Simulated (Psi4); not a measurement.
**[C2H2F2]+ (SMILES [CH2+][C](F)F): U-wB97M-V/cc-pCVTZ (density fitting, sweep point 4)**

Aim: the vertical ionisation energy of [C2H2F2]+ at U-wB97M-V/cc-pCVTZ (density fitting, sweep point 4), from 2 runs. Input form: a Python script.

The calculation is run with Psi4 1.11.

## Step 1: The structure to begin with

[C2H2F2]+: 6 atoms, total charge +1, spin state doublet. As SMILES, `[CH2+][C](F)F`. Geometry: relaxed at GFN2-xTB. This is one conformer, not always the lowest.

Bond lengths: C1–C2 1.388 Å, C2–F3 1.276 Å, C2–F4 1.276 Å, C1–H5 1.090 Å, C1–H6 1.090 Å. Angles: C1–C2–F3 123.4°, C1–C2–F4 123.5°, F3–C2–F4 113.1°, C2–C1–H5 120.5°, C2–C1–H6 120.4°, H5–C1–H6 119.1°.

## Step 2: A single-point energy at U-wB97M-V/cc-pCVTZ (density fitting, sweep point 4)

run.py reads:

```python
import psi4

psi4.set_memory('1600 MB')
psi4.set_num_threads(1)
psi4.core.set_output_file('c2h2f2.out', False)

geom = psi4.geometry("""
1 2
C     -0.311240     0.627880    -0.251470
C      0.269710    -0.543000     0.216990
F     -0.401710    -1.524620     0.680470
F      1.529160    -0.747770     0.228470
H      0.308060     1.437100    -0.637380
H     -1.393960     0.750410    -0.237080
symmetry c1
""")

options = {'basis': 'cc-pCVTZ', 'reference': 'uks', 'puream': True, 'scf_type': 'df', 'dft_radial_points': 99, 'dft_spherical_points': 590, 'maxiter': 150}
psi4.set_options(options)

energy_value, wavefunction = psi4.energy("WB97M-V", return_wfn=True)
print('E =', round(energy_value, 9))
for k, v in sorted(psi4.core.scalar_variables().items()):
    print(f'{k:45s} {v:18.10f}')
```

The run is started by

```bash
$ python run.py
```

c2h2f2.out, cut to the lines that bear on the results:

```text
[...]
  Running in c1 symmetry.
[...]
  Nuclear repulsion =  118.497686943311933
[...]
  Multiplicity = 2
[...]
  Nalpha       = 16
  Nbeta        = 15
[...]
    Number of basis functions: 200
[...]
   @DF-UKS iter   1:  -276.65392407990157   -5.72053e-02   2.09459e-03 ADIIS/DIIS
[...]
   @DF-UKS iter   8:  -276.72835756177244   -2.73752e-07   8.04511e-07 DIIS
[...]
   @S^2 Observed:                7.522045900E-01
[...]
    Orbital Energies [Eh]
    ---------------------
    Alpha Occupied:
       1A    -25.248121     2A    -25.248048     3A    -10.868507
       4A    -10.698890     5A     -1.747081     6A     -1.680879
       7A     -1.225265     8A     -1.063971     9A     -1.001308
      10A     -0.958527    11A     -0.944635    12A     -0.860557
      13A     -0.850241    14A     -0.835824    15A     -0.812339
      16A     -0.684444
    Alpha Virtual:
      17A     -0.215886    18A     -0.094330    19A     -0.070405
      20A     -0.033345    21A      0.008942    22A      0.021074
      23A      0.102087    24A      0.137852    25A      0.147154
[...]
  @DF-UKS Final Energy:  -276.72835756177244
   => Energetics <=
    Nuclear Repulsion Energy =            118.4976869433119333
    One-Electron Energy =                -607.1846902470108489
    Two-Electron Energy =                 235.2063150346579903
    DFT Exchange-Correlation Energy =     -23.3759188071911943
    Empirical Dispersion Energy =           0.0000000000000000
    VV10 Nonlocal Energy =                  0.1282495144596743
    Total Energy =                       -276.7283575617724409
[...]
 Multipole Moments:
 ------------------------------------------------------------------------------------
     Multipole            Electronic (a.u.)      Nuclear  (a.u.)        Total (a.u.)
 ------------------------------------------------------------------------------------
 L = 1.  Multiply by 2.5417464519 to convert [e a0] to [Debye]
 Dipole X            :          1.3894754           -2.0779374           -0.6884620
 Dipole Y            :         -2.7978580            4.1870476            1.3891895
 Dipole Z            :          1.1186006           -1.6742951           -0.5556944
 Magnitude           :                                                    1.6470045
[...]
```

The script printed:

```text
E = -276.728357562
CURRENT ENERGY                                   -276.7283575618
CURRENT REFERENCE ENERGY                         -276.7283575618
DD SOLVATION ENERGY                                 0.0000000000
DFT FUNCTIONAL TOTAL ENERGY                      -276.7283575618
DFT TOTAL ENERGY                                 -276.7283575618
DFT VV10 ENERGY                                     0.1282495145
DFT XC ENERGY                                     -23.3759188072
GRID ELECTRONS ALPHA                               16.0000001240
GRID ELECTRONS BETA                                15.0000001130
GRID ELECTRONS TOTAL                               31.0000002370
NUCLEAR REPULSION ENERGY                          118.4976869433
ONE-ELECTRON ENERGY                              -607.1846902470
PCM POLARIZATION ENERGY                             0.0000000000
PE ENERGY                                           0.0000000000
SCF ITERATION ENERGY                             -276.7283575618
SCF ITERATIONS                                      8.0000000000
SCF TOTAL ENERGY                                 -276.7283575618
TWO-ELECTRON ENERGY                               235.2063150347
XC GRID RADIAL POINTS                              99.0000000000
XC GRID SPHERICAL POINTS                          590.0000000000
XC GRID TOTAL POINTS                           335276.0000000000
```

Wall time 91 s (1 thread of Intel Xeon Platinum 8488C (Sapphire Rapids), shared host); peak memory 1.3 GiB.

## Step 3: Singlet [C2H2F2]2+ at the same level

job.py reads:

```python
import psi4

psi4.set_memory(1600000000)
psi4.set_num_threads(1)
psi4.set_output_file('run.log', False)

m = psi4.geometry("""
2 1
C     -0.311240     0.627880    -0.251470
C      0.269710    -0.543000     0.216990
F     -0.401710    -1.524620     0.680470
F      1.529160    -0.747770     0.228470
H      0.308060     1.437100    -0.637380
H     -1.393960     0.750410    -0.237080
symmetry c1
""")

options = {'basis': 'cc-pCVTZ', 'reference': 'rks', 'puream': True, 'scf_type': 'df', 'dft_radial_points': 99, 'dft_spherical_points': 590}
psi4.set_options(options)

e_tot = psi4.energy('WB97M-V', molecule=m)
print(f'total energy {e_tot:.8f} hartree = {e_tot * 27.211386:.5f} eV')
```

The run is started by

```bash
$ python job.py
```

run.log, cut to the lines that bear on the results:

```text
[...]
  Running in c1 symmetry.
[...]
  Nuclear repulsion =  118.497686943311933
[...]
  Multiplicity = 1
[...]
  Nalpha       = 15
  Nbeta        = 15
[...]
    Number of basis functions: 200
[...]
   @DF-RKS iter   1:  -275.92587343278092    6.70845e-01   2.21300e-03 ADIIS/DIIS
[...]
   @DF-RKS iter   9:  -276.02326201591671   -1.89235e-08   2.67495e-07 DIIS
[...]
    Orbital Energies [Eh]
    ---------------------
    Doubly Occupied:
       1A    -25.551650     2A    -25.551539     3A    -11.196168
       4A    -11.094004     5A     -2.034200     6A     -1.966764
       7A     -1.555752     8A     -1.349523     9A     -1.288103
      10A     -1.255418    11A     -1.232430    12A     -1.157971
      13A     -1.132302    14A     -1.124387    15A     -1.106873
[...]
  @DF-RKS Final Energy:  -276.02326201591671
   => Energetics <=
    Nuclear Repulsion Energy =            118.4976869433119333
    One-Electron Energy =                -597.3301297707678259
    Two-Electron Energy =                 225.8398518157439412
    DFT Exchange-Correlation Energy =     -23.1561233923372249
    Empirical Dispersion Energy =           0.0000000000000000
    VV10 Nonlocal Energy =                  0.1254523881325031
    Total Energy =                       -276.0232620159167141
[...]
 Multipole Moments:
 ------------------------------------------------------------------------------------
     Multipole            Electronic (a.u.)      Nuclear  (a.u.)        Total (a.u.)
 ------------------------------------------------------------------------------------
 L = 1.  Multiply by 2.5417464519 to convert [e a0] to [Debye]
 Dipole X            :          0.7716351           -2.0779374           -1.3063023
 Dipole Y            :         -1.5529554            4.1870476            2.6340922
 Dipole Z            :          0.6203759           -1.6742951           -1.0539192
 Magnitude           :                                                    3.1233976
[...]
```

Standard output:

```text
total energy -276.02326202 hartree = -7510.97553 eV
```

Wall time 81 s (1 thread of Intel Xeon Platinum 8488C (Sapphire Rapids), shared host); peak memory 1.3 GiB.

## Step 4: Results

At U-wB97M-V/cc-pCVTZ (density fitting, sweep point 4):

| quantity | value |
| --- | --- |
| doublet [C2H2F2]+: total energy | -276.72836 Eh |
| doublet [C2H2F2]+: HOMO energy (highest over α and β) | -18.62 eV |
| doublet [C2H2F2]+: LUMO energy (lowest over α and β) | -10.09 eV |
| doublet [C2H2F2]+: ⟨S²⟩ | 0.752 |
| singlet [C2H2F2]2+: total energy | -276.02326 Eh |
| singlet [C2H2F2]2+: HOMO energy | -30.12 eV |
| singlet [C2H2F2]2+: LUMO energy | -19.68 eV |
| singlet [C2H2F2]2+: HOMO–LUMO gap | 10.43 eV |
| vertical ionisation energy (to the singlet dication) | 19.187 eV |

The vertical ionisation energy comes to 19.19 eV (442 kcal/mol). Only the singlet of the ionised species was computed; a triplet could lie lower.
